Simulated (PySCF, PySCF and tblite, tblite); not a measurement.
# C3H5F: conformers and averaged spectra, part 3 of 4

PySCF and tblite. Atoms count from 0.

### 16 Single-point energy, conformer 1: PBE0/def2-TZVP in chloroform

What the job is given:

```
{"job": {"xc": "PBE0", "basis": "def2-TZVP", "solvent": "chloroform", "kind": "sp"}, "charge": 0, "multiplicity": 1}
C      1.371653     0.061232    -0.439486
C      0.238654     0.367408     0.190865
C     -1.080274    -0.267411    -0.092739
F     -2.059535     0.687538    -0.228567
H      1.394050    -0.674478    -1.250625
H      2.322418     0.525673    -0.166136
H      0.236003     1.111262     0.996804
H     -1.037837    -0.874277    -1.013969
H     -1.371571    -0.930954     0.742946
```

What it wrote:

```text
coarse grid: 7448 points
cycle   1  E = -216.9484622721  dE =  2.843e-01  |g| = 4.749e-01  |ddm| = 2.074e+00
cycle   2  E = -216.9255737559  dE =  2.289e-02  |g| = 6.360e-01  |ddm| = 6.926e-01
cycle   3  E = -216.9878093906  dE = -6.224e-02  |g| = 5.926e-02  |ddm| = 4.122e-01
cycle   4  E = -216.9883781083  dE = -5.687e-04  |g| = 2.567e-02  |ddm| = 4.809e-02
cycle   5  E = -216.9885276675  dE = -1.496e-04  |g| = 5.048e-03  |ddm| = 1.698e-02
cycle   6  E = -216.9885318342  dE = -4.167e-06  |g| = 2.533e-03  |ddm| = 4.229e-03
final grid: 72088 points
cycle   7  E = -216.9848459624  dE = -4.165e-05  |g| = 6.457e-03  |ddm| = 4.155e-02
cycle   8  E = -216.9848372035  dE =  8.759e-06  |g| = 8.889e-03  |ddm| = 9.409e-03
cycle   9  E = -216.9848558102  dE = -1.861e-05  |g| = 1.186e-03  |ddm| = 5.285e-03
cycle  10  E = -216.9848561148  dE = -3.046e-07  |g| = 2.189e-04  |ddm| = 8.229e-04
cycle  11  E = -216.9848561260  dE = -1.113e-08  |g| = 6.064e-05  |ddm| = 1.591e-04
cycle  12  E = -216.9848561265  dE = -5.388e-10  |g| = 2.415e-05  |ddm| = 4.824e-05
converged SCF energy = -216.9848561265
```

Wall time 3.2 s (1 thread of Arm Neoverse V2, shared host); peak memory 0.61 GiB.

Key values: HOMO -7.83 eV, LUMO -0.12 eV; dipole 2.03 D.

### 17 Shieldings, conformer 2: PBE0/pcSseg-1 in chloroform

What the job is given:

```
{"job": {"xc": "PBE0", "basis": "pcSseg-1", "solvent": "chloroform", "kind": "nmr", "pop": false}, "charge": 0, "multiplicity": 1}
C      1.378796     0.051151    -0.103992
C      0.139227     0.528052    -0.198660
C     -1.082253    -0.238666     0.180250
F     -0.777912    -1.490501     0.637652
H      1.559047    -0.959777     0.269416
H      2.242935     0.652370    -0.395438
H     -0.045160     1.542044    -0.573002
H     -1.643101     0.300430     0.966976
H     -1.758556    -0.333656    -0.690703
```

What it wrote:

```text
coarse grid: 7448 points
cycle   1  E = -216.8061927792  dE =  3.036e-01  |g| = 4.609e-01  |ddm| = 2.462e+00
cycle   2  E = -216.7860101600  dE =  2.018e-02  |g| = 6.005e-01  |ddm| = 6.620e-01
cycle   3  E = -216.8446846297  dE = -5.867e-02  |g| = 5.857e-02  |ddm| = 3.836e-01
cycle   4  E = -216.8452948391  dE = -6.102e-04  |g| = 2.607e-02  |ddm| = 5.511e-02
cycle   5  E = -216.8454538436  dE = -1.590e-04  |g| = 6.498e-03  |ddm| = 2.033e-02
cycle   6  E = -216.8454623436  dE = -8.500e-06  |g| = 2.319e-03  |ddm| = 5.370e-03
final grid: 72088 points
cycle   7  E = -216.8762092941  dE = -1.901e-05  |g| = 5.635e-03  |ddm| = 1.424e-02
cycle   8  E = -216.8762032000  dE =  6.094e-06  |g| = 7.781e-03  |ddm| = 9.149e-03
cycle   9  E = -216.8762170322  dE = -1.383e-05  |g| = 1.009e-03  |ddm| = 5.254e-03
cycle  10  E = -216.8762172582  dE = -2.260e-07  |g| = 1.478e-04  |ddm| = 7.662e-04
cycle  11  E = -216.8762172630  dE = -4.786e-09  |g| = 5.954e-05  |ddm| = 1.268e-04
cycle  12  E = -216.8762172636  dE = -5.921e-10  |g| = 1.405e-05  |ddm| = 4.256e-05
converged SCF energy = -216.8762172636

GIAO shielding tensors (ppm)
atom      isotropic    diamagn.    paramagn.     s11        s22        s33       span
  0 C       65.927     254.360    -188.434    -51.789     71.236    178.334    230.123
  1 C       39.791     258.791    -219.001    -82.576     54.738    147.210    229.786
  2 C       99.969     241.071    -141.103     73.701     77.659    148.546     74.845
  3 F      437.066     473.896     -36.830    401.610    451.125    458.463     56.853
  4 H       25.489      30.604      -5.115     22.668     24.339     29.459      6.791
  5 H       25.667      29.286      -3.619     22.965     25.163     28.874      5.909
  6 H       25.086      30.789      -5.702     23.908     24.327     27.025      3.117
  7 H       26.108      27.463      -1.356     22.258     25.617     30.448      8.190
  8 H       26.101      27.477      -1.376     22.251     25.611     30.443      8.192
```

It took 3.4 s on 1 thread of Arm Neoverse V2, shared host; peak memory 0.45 GiB.

This run: HOMO -7.58 eV, LUMO 0.30 eV; dipole 2.05 D.

### 18 Single-point energy, conformer 2: PBE0/def2-TZVP in chloroform

The job, as its differences from that of step 17:

```diff
@@ -1,2 +1,2 @@
-{"job": {"xc": "PBE0", "basis": "pcSseg-1", "solvent": "chloroform", "kind": "nmr", "pop": false}, "charge": 0, "multiplicity": 1}
+{"job": {"xc": "PBE0", "basis": "def2-TZVP", "solvent": "chloroform", "kind": "sp"}, "charge": 0, "multiplicity": 1}
 C      1.378796     0.051151    -0.103992
```

What it wrote:

```text
coarse grid: 7448 points
cycle   1  E = -216.9459990274  dE =  3.013e-01  |g| = 4.826e-01  |ddm| = 2.082e+00
cycle   2  E = -216.9185163714  dE =  2.748e-02  |g| = 6.539e-01  |ddm| = 7.327e-01
cycle   3  E = -216.9878771955  dE = -6.936e-02  |g| = 6.388e-02  |ddm| = 4.413e-01
cycle   4  E = -216.9885367428  dE = -6.595e-04  |g| = 2.910e-02  |ddm| = 5.135e-02
cycle   5  E = -216.9887311657  dE = -1.944e-04  |g| = 6.418e-03  |ddm| = 1.881e-02
cycle   6  E = -216.9887386767  dE = -7.511e-06  |g| = 2.754e-03  |ddm| = 5.005e-03
final grid: 72088 points
cycle   7  E = -216.9854025489  dE = -4.141e-05  |g| = 6.057e-03  |ddm| = 3.513e-02
cycle   8  E = -216.9853944694  dE =  8.080e-06  |g| = 8.360e-03  |ddm| = 8.688e-03
cycle   9  E = -216.9854112085  dE = -1.674e-05  |g| = 1.139e-03  |ddm| = 4.959e-03
cycle  10  E = -216.9854114785  dE = -2.700e-07  |g| = 2.229e-04  |ddm| = 8.163e-04
cycle  11  E = -216.9854114897  dE = -1.119e-08  |g| = 2.913e-05  |ddm| = 1.689e-04
cycle  12  E = -216.9854114899  dE = -1.658e-10  |g| = 7.531e-06  |ddm| = 2.890e-05
converged SCF energy = -216.9854114899
```

Run time: 3.4 s. Hardware: 1 thread of Arm Neoverse V2, shared host; peak memory 0.61 GiB.

This run: HOMO -7.57 eV, LUMO 0.23 eV; dipole 2.00 D.

### 19 The ensemble: properties at PBE0/pcSseg-1 in chloroform

What the job is given:

```
{"job": {"study": "conf", "smiles": "C=CCF", "search": {"seed": 5974, "n_embed": 90, "ff_keep": 14, "window": 4.0, "nmax": 5, "temps": [180, 230, 298.15, 330, 400], "t_ref": 298.15, "order": 0.0005, "geom": true}, "level": {"nmr": {"xc": "PBE0", "basis": "pcSseg-1", "solvent": "chloroform"}, "sp": {"xc": "PBE0", "basis": "def2-TZVP", "solvent": "chloroform"}}, "kind": "conf"}, "charge": 0, "multiplicity": 1}
C      1.371653     0.061232    -0.439486
C      0.238654     0.367408     0.190865
C     -1.080274    -0.267411    -0.092739
F     -2.059535     0.687538    -0.228567
H      1.394050    -0.674478    -1.250625
H      2.322418     0.525673    -0.166136
H      0.236003     1.111262     0.996804
H     -1.037837    -0.874277    -1.013969
H     -1.371571    -0.930954     0.742946
```

What it wrote:

```text
conformer  sym    E(xTB)   E(DFT)   G(298.15 K)  weight  dipole/D
    1     C1      0.212    0.370    0.000   0.5432    2.029
    2     Cs      0.000    0.000    0.103   0.4568    2.003

mean shielding (ppm) by class
class atoms           180 K      230 K   298.15 K      330 K      400 K
  0 C  0             62.406     62.093     61.856     61.786     61.682
  1 C  1             39.739     39.735     39.731      39.73     39.729
  2 C  2             99.044     98.962       98.9     98.882     98.854
  3 F  3            428.508    427.746    427.171      427.0    426.748
  4 H  4             25.534     25.539     25.542     25.543     25.544
  5 H  5             25.665     25.665     25.665     25.665     25.665
  6 H  6             24.954     24.942     24.933     24.931     24.927
  7 H  7,8           26.162     26.167     26.171     26.172     26.173
```

Against the first level, at 298 K (shifts, ppm; largest changes first):

| atoms | PBE0/pcSseg-1 | PBE0/pcSseg-1 in chloroform | change |
| --- | --- | --- | --- |
| F3 | -244.8 | -247.6 | -2.7 |
| C1 | 143.7 | 145.4 | +1.7 |
| C2 | 84.9 | 86.3 | +1.4 |
| C0 | 122.6 | 123.3 | +0.7 |
| H6 | 6.14 | 6.31 | +0.17 |
| H7, H8 | 4.91 | 5.08 | +0.16 |
| H5 | 5.49 | 5.58 | +0.09 |
| H4 | 5.68 | 5.70 | +0.03 |

Weights: from PBE0/def2-TZVP energies 1: 50 %, 2: 50 %; from PBE0/def2-TZVP in chloroform energies 1: 54 %, 2: 46 % (with a dispersion term where the level has one and the same thermal terms, so they don't follow from the SCF energies alone).

### 20 Shieldings, conformer 1: PBE0/pcSseg-1 in acetone

What the job is given:

```
{"job": {"xc": "PBE0", "basis": "pcSseg-1", "solvent": "acetone", "kind": "nmr", "pop": false}, "charge": 0, "multiplicity": 1}
C      1.371653     0.061232    -0.439486
C      0.238654     0.367408     0.190865
C     -1.080274    -0.267411    -0.092739
F     -2.059535     0.687538    -0.228567
H      1.394050    -0.674478    -1.250625
H      2.322418     0.525673    -0.166136
H      0.236003     1.111262     0.996804
H     -1.037837    -0.874277    -1.013969
H     -1.371571    -0.930954     0.742946
```

What it wrote:

```text
coarse grid: 7448 points
cycle   1  E = -216.8093602353  dE =  2.858e-01  |g| = 4.543e-01  |ddm| = 2.459e+00
cycle   2  E = -216.7941611768  dE =  1.520e-02  |g| = 5.770e-01  |ddm| = 5.763e-01
cycle   3  E = -216.8452546159  dE = -5.109e-02  |g| = 5.095e-02  |ddm| = 3.251e-01
cycle   4  E = -216.8457104207  dE = -4.558e-04  |g| = 2.174e-02  |ddm| = 4.699e-02
cycle   5  E = -216.8458185516  dE = -1.081e-04  |g| = 5.638e-03  |ddm| = 1.703e-02
cycle   6  E = -216.8458247892  dE = -6.238e-06  |g| = 2.232e-03  |ddm| = 4.777e-03
final grid: 72088 points
cycle   7  E = -216.8760954723  dE = -1.783e-05  |g| = 6.054e-03  |ddm| = 1.609e-02
cycle   8  E = -216.8760888063  dE =  6.666e-06  |g| = 8.299e-03  |ddm| = 9.521e-03
cycle   9  E = -216.8761043425  dE = -1.554e-05  |g| = 1.004e-03  |ddm| = 5.370e-03
cycle  10  E = -216.8761045693  dE = -2.268e-07  |g| = 1.417e-04  |ddm| = 7.194e-04
cycle  11  E = -216.8761045732  dE = -3.855e-09  |g| = 8.052e-05  |ddm| = 1.369e-04
cycle  12  E = -216.8761045743  dE = -1.115e-09  |g| = 8.952e-06  |ddm| = 4.971e-05
cycle  13  E = -216.8761045743  dE = -1.489e-11  |g| = 1.121e-06  |ddm| = 7.139e-06
converged SCF energy = -216.8761045743

GIAO shielding tensors (ppm)
atom      isotropic    diamagn.    paramagn.     s11        s22        s33       span
  0 C       57.981     255.212    -197.231    -56.426     67.833    162.536    218.962
  1 C       39.779     256.842    -217.064    -80.816     48.095    152.057    232.873
  2 C       97.857     243.122    -145.264     66.851     80.457    146.264     79.413
  3 F      420.831     471.959     -51.128    387.178    412.588    462.727     75.549
  4 H       25.517      30.279      -4.762     22.545     25.151     28.855      6.310
  5 H       25.609      29.192      -3.583     22.899     25.040     28.887      5.988
  6 H       24.782      30.676      -5.895     22.600     24.413     27.332      4.732
  7 H       26.351      28.851      -2.499     23.000     26.153     29.901      6.901
  8 H       25.975      28.039      -2.063     22.582     26.063     29.281      6.699
```

Wall time 3.5 s (1 thread of Arm Neoverse V2, shared host); peak memory 0.45 GiB.

Key values: HOMO -7.83 eV, LUMO -0.03 eV; dipole 2.19 D.

### 21 Single-point energy, conformer 1: PBE0/def2-TZVP in acetone

The job, as its differences from that of step 20:

```diff
@@ -1,2 +1,2 @@
-{"job": {"xc": "PBE0", "basis": "pcSseg-1", "solvent": "acetone", "kind": "nmr", "pop": false}, "charge": 0, "multiplicity": 1}
+{"job": {"xc": "PBE0", "basis": "def2-TZVP", "solvent": "acetone", "kind": "sp"}, "charge": 0, "multiplicity": 1}
 C      1.371653     0.061232    -0.439486
```

What it wrote:

```text
coarse grid: 7448 points
cycle   1  E = -216.9502357092  dE =  2.826e-01  |g| = 4.729e-01  |ddm| = 2.074e+00
cycle   2  E = -216.9283207724  dE =  2.191e-02  |g| = 6.290e-01  |ddm| = 6.710e-01
cycle   3  E = -216.9890583859  dE = -6.074e-02  |g| = 5.828e-02  |ddm| = 3.971e-01
cycle   4  E = -216.9896096114  dE = -5.512e-04  |g| = 2.510e-02  |ddm| = 4.687e-02
cycle   5  E = -216.9897526819  dE = -1.431e-04  |g| = 4.759e-03  |ddm| = 1.652e-02
cycle   6  E = -216.9897563728  dE = -3.691e-06  |g| = 2.372e-03  |ddm| = 4.001e-03
final grid: 72088 points
cycle   7  E = -216.9860647051  dE = -4.212e-05  |g| = 6.271e-03  |ddm| = 4.158e-02
cycle   8  E = -216.9860575997  dE =  7.105e-06  |g| = 8.386e-03  |ddm| = 8.876e-03
cycle   9  E = -216.9860739470  dE = -1.635e-05  |g| = 1.148e-03  |ddm| = 4.925e-03
cycle  10  E = -216.9860742247  dE = -2.777e-07  |g| = 2.144e-04  |ddm| = 7.940e-04
cycle  11  E = -216.9860742353  dE = -1.062e-08  |g| = 5.431e-05  |ddm| = 1.537e-04
cycle  12  E = -216.9860742358  dE = -4.285e-10  |g| = 2.395e-05  |ddm| = 4.470e-05
converged SCF energy = -216.9860742358
```

Run time: 3.2 s. Hardware: 1 thread of Arm Neoverse V2, shared host; peak memory 0.61 GiB.

In short: HOMO -7.82 eV, LUMO -0.10 eV; dipole 2.13 D.

### 22 Shieldings, conformer 2: PBE0/pcSseg-1 in acetone

What the job is given:

```
{"job": {"xc": "PBE0", "basis": "pcSseg-1", "solvent": "acetone", "kind": "nmr", "pop": false}, "charge": 0, "multiplicity": 1}
C      1.378796     0.051151    -0.103992
C      0.139227     0.528052    -0.198660
C     -1.082253    -0.238666     0.180250
F     -0.777912    -1.490501     0.637652
H      1.559047    -0.959777     0.269416
H      2.242935     0.652370    -0.395438
H     -0.045160     1.542044    -0.573002
H     -1.643101     0.300430     0.966976
H     -1.758556    -0.333656    -0.690703
```

What it wrote:

```text
coarse grid: 7448 points
cycle   1  E = -216.8082180669  dE =  3.016e-01  |g| = 4.579e-01  |ddm| = 2.462e+00
cycle   2  E = -216.7896701954  dE =  1.855e-02  |g| = 5.900e-01  |ddm| = 6.373e-01
cycle   3  E = -216.8459595930  dE = -5.629e-02  |g| = 5.617e-02  |ddm| = 3.681e-01
cycle   4  E = -216.8465180900  dE = -5.585e-04  |g| = 2.460e-02  |ddm| = 5.202e-02
cycle   5  E = -216.8466594273  dE = -1.413e-04  |g| = 5.989e-03  |ddm| = 1.889e-02
cycle   6  E = -216.8466664689  dE = -7.042e-06  |g| = 2.269e-03  |ddm| = 4.930e-03
final grid: 72088 points
cycle   7  E = -216.8774093612  dE = -1.908e-05  |g| = 5.653e-03  |ddm| = 1.427e-02
cycle   8  E = -216.8774037221  dE =  5.639e-06  |g| = 7.688e-03  |ddm| = 8.993e-03
cycle   9  E = -216.8774171499  dE = -1.343e-05  |g| = 9.784e-04  |ddm| = 5.096e-03
cycle  10  E = -216.8774173597  dE = -2.098e-07  |g| = 1.402e-04  |ddm| = 7.298e-04
cycle  11  E = -216.8774173640  dE = -4.288e-09  |g| = 5.654e-05  |ddm| = 1.188e-04
cycle  12  E = -216.8774173646  dE = -5.401e-10  |g| = 1.368e-05  |ddm| = 4.047e-05
converged SCF energy = -216.8774173646

GIAO shielding tensors (ppm)
atom      isotropic    diamagn.    paramagn.     s11        s22        s33       span
  0 C       66.742     254.570    -187.828    -50.635     72.306    178.555    229.190
  1 C       38.822     258.719    -219.897    -84.078     52.920    147.624    231.702
  2 C       99.707     241.256    -141.549     73.381     77.213    148.527     75.146
  3 F      438.633     474.107     -35.474    402.780    453.036    460.081     57.301
  4 H       25.531      30.676      -5.144     22.725     24.387     29.481      6.755
  5 H       25.653      29.284      -3.631     22.984     25.109     28.866      5.882
  6 H       24.980      30.696      -5.716     23.804     24.208     26.927      3.123
  7 H       26.040      27.398      -1.358     22.188     25.531     30.401      8.212
  8 H       26.034      27.412      -1.378     22.182     25.525     30.395      8.214
```

Run time: 3.4 s. Hardware: 1 thread of Arm Neoverse V2, shared host; peak memory 0.45 GiB.

Key values: HOMO -7.58 eV, LUMO 0.31 eV; dipole 2.18 D.

### 23 Single-point energy, conformer 2: PBE0/def2-TZVP in acetone

The job, as its differences from that of step 22:

```diff
@@ -1,2 +1,2 @@
-{"job": {"xc": "PBE0", "basis": "pcSseg-1", "solvent": "acetone", "kind": "nmr", "pop": false}, "charge": 0, "multiplicity": 1}
+{"job": {"xc": "PBE0", "basis": "def2-TZVP", "solvent": "acetone", "kind": "sp"}, "charge": 0, "multiplicity": 1}
 C      1.378796     0.051151    -0.103992
```

What it wrote:

```text
coarse grid: 7448 points
cycle   1  E = -216.9480128336  dE =  2.993e-01  |g| = 4.798e-01  |ddm| = 2.081e+00
cycle   2  E = -216.9224466786  dE =  2.557e-02  |g| = 6.434e-01  |ddm| = 7.081e-01
cycle   3  E = -216.9891595169  dE = -6.671e-02  |g| = 6.178e-02  |ddm| = 4.241e-01
cycle   4  E = -216.9897735194  dE = -6.140e-04  |g| = 2.770e-02  |ddm| = 4.932e-02
cycle   5  E = -216.9899494045  dE = -1.759e-04  |g| = 5.761e-03  |ddm| = 1.786e-02
cycle   6  E = -216.9899552038  dE = -5.799e-06  |g| = 2.617e-03  |ddm| = 4.569e-03
final grid: 72088 points
cycle   7  E = -216.9866137000  dE = -4.162e-05  |g| = 6.005e-03  |ddm| = 3.514e-02
cycle   8  E = -216.9866066497  dE =  7.050e-06  |g| = 8.092e-03  |ddm| = 8.443e-03
cycle   9  E = -216.9866221854  dE = -1.554e-05  |g| = 1.107e-03  |ddm| = 4.762e-03
cycle  10  E = -216.9866224373  dE = -2.519e-07  |g| = 2.158e-04  |ddm| = 7.810e-04
cycle  11  E = -216.9866224478  dE = -1.052e-08  |g| = 2.867e-05  |ddm| = 1.627e-04
cycle  12  E = -216.9866224480  dE = -1.558e-10  |g| = 8.980e-06  |ddm| = 2.960e-05
converged SCF energy = -216.9866224480
```

Run time: 3.4 s. Hardware: 1 thread of Arm Neoverse V2, shared host; peak memory 0.61 GiB.

In short: HOMO -7.57 eV, LUMO 0.23 eV; dipole 2.14 D.

(Part 3 of 4 ends here.)
